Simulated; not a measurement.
System: chalcopyrite CdSnP2. Method: PBEsol (plane waves, PAW).

Numerical settings: plane-wave cutoff 520 eV, 8×8×8 k mesh, Fermi–Dirac smearing 0.01 eV, scalar-relativistic PAW data made under PBE.

Computed points:

```tsv
V (Å³/atom)	E − E_lowest (meV/atom)
24.052	8.67
24.554	2.06
25.055	0.00
25.556	2.00
26.057	7.63
```

Question: Estimate the bulk modulus and its pressure derivative from these points.

Answer: V0 = 25.048 Å³/atom, B0 = 64.9 GPa, B′ = 4.7 (fit to the energies at full precision).

Shape and atoms are relaxed at each volume.

Note: the relaxation could not lower the start's symmetry, so the cell can be a saddle point above a distorted one; the bulk modulus comes from volumes at which shape and atoms were relaxed.

Spin–orbit coupling is not included.

Computed values are for the static lattice.
